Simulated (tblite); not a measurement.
C₃H₅Cl (charge +1 and doublet state).
Atom-mapped SMILES: `[CH2:1][CH+:2][CH2:3][Cl:4]` (hydrogens: H5, H6 on C1; H7 on C2; H8, H9 on C3)

Computed with GFN2-xTB (tblite), gas phase: L-BFGS steps from a force-field or distance-geometry start until the largest atomic force falls under 0.01 eV/Å.

Step 38: E = -352.6593 eV
```
atom  x, y, z in Å  |  force x, y, z in eV/Å
C1     -1.2804   -0.2127    0.5199    0.008  -0.046  -0.125
C2     -0.2989    0.5094   -0.0345    0.027   0.099  -0.002
C3      1.0642    0.0516   -0.3882   -0.116  -0.206  -0.085
Cl4     1.8384   -1.0903    0.7291   -0.081   0.165  -0.011
H5     -2.1920    0.2376    0.8801   -0.041   0.077   0.030
H6     -1.2580   -1.2919    0.5718    0.131  -0.073   0.133
H7     -0.5295    1.5313   -0.3378    0.133   0.005   0.041
H8      1.7736    0.8433   -0.6770   -0.169  -0.115   0.165
H9      0.8961   -0.5722   -1.2885    0.110   0.094  -0.146
```

Step 39: E = -352.6798 eV
```
atom  x, y, z in Å  |  force x, y, z in eV/Å
C1     -1.2604   -0.2172    0.5486    0.161  -0.096  -0.112
C2     -0.3205    0.5115   -0.0855   -0.041  -0.095   0.222
C3      1.0472    0.0570   -0.3854    0.240  -0.202  -0.265
Cl4     1.7113   -1.2079    0.6875   -0.111   0.355  -0.232
H5     -2.1823    0.2453    0.8651   -0.086  -0.096   0.045
H6     -1.1479   -1.2902    0.7366   -0.014   0.446  -0.017
H7     -0.5771    1.5004   -0.4656    0.081  -0.070   0.040
H8      1.8134    0.8517   -0.5494   -0.435  -0.353   0.188
H9      0.9300   -0.4445   -1.3771    0.205   0.110   0.131
```

Step 40: E = -352.6961 eV
```
atom  x, y, z in Å  |  force x, y, z in eV/Å
C1     -1.2705   -0.2181    0.5327   -0.087  -0.005   0.099
C2     -0.3175    0.5053   -0.0702    0.091  -0.005   0.067
C3      1.0441    0.0466   -0.3904    0.024  -0.171  -0.044
Cl4     1.7465   -1.1582    0.6966   -0.022   0.041   0.003
H5     -2.1882    0.2506    0.8653    0.016  -0.146  -0.004
H6     -1.1682   -1.2867    0.6968   -0.037   0.142   0.025
H7     -0.5514    1.5059   -0.4147    0.010   0.126  -0.066
H8      1.7850    0.8325   -0.5829   -0.065   0.086   0.112
H9      0.9339   -0.4719   -1.3584    0.071  -0.069  -0.191
```

Q: Estimate the geometry and energy of step 41. (The exact step hangs on the optimiser's Hessian estimate; all steps are aligned on step 40, rigid shifts and turns removed.)

A: E = -352.7016 eV, largest force 0.189 eV/Å
```
atom  x, y, z in Å  |  force x, y, z in eV/Å
C1     -1.2649   -0.2185    0.5381   -0.013   0.111   0.054
C2     -0.3210    0.5083   -0.0801    0.026  -0.029   0.084
C3      1.0385    0.0441   -0.3951    0.081  -0.094  -0.039
Cl4     1.7122   -1.1723    0.6956    0.013   0.011  -0.016
H5     -2.1846    0.2430    0.8705   -0.021  -0.127   0.003
H6     -1.1428   -1.2803    0.7188   -0.049   0.080   0.021
H7     -0.5593    1.5044   -0.4364    0.003   0.083  -0.053
H8      1.7922    0.8285   -0.5595   -0.121   0.037   0.101
H9      0.9432   -0.4512   -1.3772    0.081  -0.072  -0.155
```

The energy changes by -0.0055 eV. The first-order estimate −F·Δx gives -0.0072 eV and the mean of the old and new forces, exact on a quadratic surface, -0.0055 eV. The step makes an angle of 77° with the force vector and moves no atom by more than 0.037 Å.

The cost below is that of the whole relaxation. Time: 0.19 s wall. Hardware: an Intel Xeon 6975P-C with one thread, shared host.
